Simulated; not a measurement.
The input, for the program:

```yaml
crystal:
  periodic: [false, false, false]
  atoms:
    - {symbol: Ta, position_ang: [0.000000, 0.000000, 0.000000]}
    - {symbol: N, position_ang: [0.000000, 0.000000, 1.819600]}
basis:
  gaussian: {orbitals: def2-SVP}
total_charge: 1
magnetization: {spin_polarized: true, initial_magnetization: 3}
hamiltonian: {xc: {name: BHLYP}}
```

```sh
$ dft run in.yaml --threads 1 --pin off --events-out ev --progress --plain --max-ram 2393MiB
```

Question: Roughly how long does this take on 1 thread of Arm Neoverse V2, shared host, and how much host memory?

Answer: 11 s wall and 0.12 GiB.

```
457 factors; integrals over basis functions are off by at most 8.5e-4 eV
mean field evaluation 1: about -3006.2701 eV, gradient 5.6e1 eV
mean field evaluation 2: about -2877.1001 eV, gradient 1.4e2 eV
mean field evaluation 4: about -3022.8075 eV, gradient 3.1e0 eV
mean field evaluation 8: about -3022.9400 eV, gradient 5.5e-1 eV
mean field evaluation 16: about -3022.9455 eV, gradient 2.3e-2 eV
mean field evaluation 32: about -3022.9472 eV, gradient 6.0e-1 eV
mean field evaluation 64: about -3006.2701 eV, gradient 5.6e1 eV
mean field -3022.98001360 eV, -111.0924664503 hartree, gradient 7.2e-6 eV, S^2 3.754844; 7 other end points of the search recorded, 0 dependent functions left out
reference -3022.98014163 eV, -111.0924711555 hartree; 11, 8 occupied and 35, 38 virtual orbitals, 457 factors
Total energy: -3022.98014163 eV, -111.0924711555 hartree
```
